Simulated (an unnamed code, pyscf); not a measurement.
acetonitrile (H₃C–C≡N) → C⁻≡N⁺–CH₃, a group migration on the singlet surface: C–C broken, C–N formed. PySCF, gas phase, ωB97X-D3(BJ)/def2-SVP geometries. Wave-function energies: unnamed code, frozen core, RHF or UHF references. In kcal/mol, from the reactant's lowest minimum found.

Cost: rough CPU time of the saddle's run relative to CCSD(T)/cc-pV(D+d)Z, from one job on a shared machine, with the HF step and its search for lower states.

```csv
level,barrier,reaction energy,cost
r²SCAN/def2-TZVP,63.94,+24.76,–
ωB97M-D3(BJ)/def2-TZVP,61.51,+22.52,–
CCSD(T)/cc-pV(D+d)Z,64.84,+24.50,1
CCSDT(Q)/cc-pV(D+d)Z,64.80,+24.60,84
CCSD(T)/cc-pV(T+d)Z,64.32,+24.30,9
CCSD(T)/cc-pV(Q+d)Z,64.34,+24.27,–
```

In cc-pV(D+d)Z, going from CCSD(T) to CCSDT(Q) shifts the barrier by -0.03 and the reaction energy by +0.10 kcal/mol. With HF in the quadruple-zeta basis and the correlation energy extrapolated as X⁻³ from X = 3, 4, CCSD(T) gives 64.42 and +24.30; adding the double-zeta shift gives ΔE‡ = 64.38 and ΔE = +24.41 kcal/mol, without core correlation, relativity or geometry relaxation at these levels. This is the saddle that the search found; another between the same sides may lie lower.
